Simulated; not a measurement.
The input, for the program:

```yaml
crystal:
  periodic: [false, false, false]
  atoms:
    - {symbol: B, position_ang: [0.000000, 0.000000, -1.467200]}
    - {symbol: N, position_ang: [0.000000, 0.000000, -0.205200]}
    - {symbol: Ga, position_ang: [0.000000, 0.000000, 1.672400]}
basis:
  gaussian: {orbitals: cc-pVDZ}
magnetization: {spin_polarized: false, initial_magnetization: 1}
correlation: {method: fic_mrcisd_q, electrons: outside_noble_gas, active_space: {window: {electrons: 9, orbitals: 11}, shells: [{species: B, l: s, shell: 2}, {species: B, l: p, shell: 2}, {species: Ga, l: s, shell: 4}, {species: Ga, l: p, shell: 4}, {species: "N", l: p, shell: 2}]}}
```

```sh
$ dft run in.yaml --threads 1 --pin off --events-out ev --progress --plain --max-ram 2393MiB
```

Task: Roughly how long does this take on 1 thread of AMD EPYC 9R45, shared host, and how much host memory?

Result: 12 s wall and 0.97 GiB.

```
1044 factors; integrals over basis functions are off by at most 2.2e-7 eV
mean field evaluation 1: about -54480.6032 eV, gradient 3.8e1 eV
mean field evaluation 2: about -54480.6554 eV, gradient 3.8e1 eV
mean field evaluation 4: about -54485.4460 eV, gradient 6.8e0 eV
mean field evaluation 8: about -54486.0209 eV, gradient 1.1e0 eV
mean field evaluation 16: about -54481.0702 eV, gradient 2.9e1 eV
mean field evaluation 32: about -54483.9857 eV, gradient 9.8e-1 eV
mean field -54486.02828016 eV, -2002.3246073394 hartree, gradient 1.7e-6 eV, S^2 0.750000; 3 other end points of the search recorded, 0 dependent functions left out
reference -54486.02828016 eV, -2002.3246073394 hartree; 22, 21 occupied and 33, 34 virtual orbitals, 1044 factors
state -54489.59084588 eV, -2002.4555292147 hartree
contracted CI cycle   1: correlation 0.00000000 eV, 0.0000000000 hartree, residual 1.86e1 eV
contracted CI cycle   2: correlation -3.88979275 eV, -0.1429472468 hartree, residual 3.53e0 eV
contracted CI cycle   3: correlation -4.04770530 eV, -0.1487504261 hartree, residual 9.03e-1 eV
contracted CI cycle   4: correlation -4.05893921 eV, -0.1491632649 hartree, residual 2.60e-1 eV
contracted CI cycle   5: correlation -4.05988287 eV, -0.1491979437 hartree, residual 7.90e-2 eV
contracted CI cycle   6: correlation -4.05997003 eV, -0.1492011465 hartree, residual 2.46e-2 eV
contracted CI cycle   7: correlation -4.05997830 eV, -0.1492014504 hartree, residual 7.52e-3 eV
contracted CI cycle   8: correlation -4.05997905 eV, -0.1492014781 hartree, residual 2.30e-3 eV
contracted CI cycle   9: correlation -4.05997912 eV, -0.1492014808 hartree, residual 7.07e-4 eV
state -54489.59084588 eV, -2002.4555292147 hartree; corrected -54493.89754492 eV, -2002.6137974854 hartree
Total energy: -54493.89754492 eV, -2002.6137974854 hartree
Checks for a lower state left out: starts, orbital_swaps
```
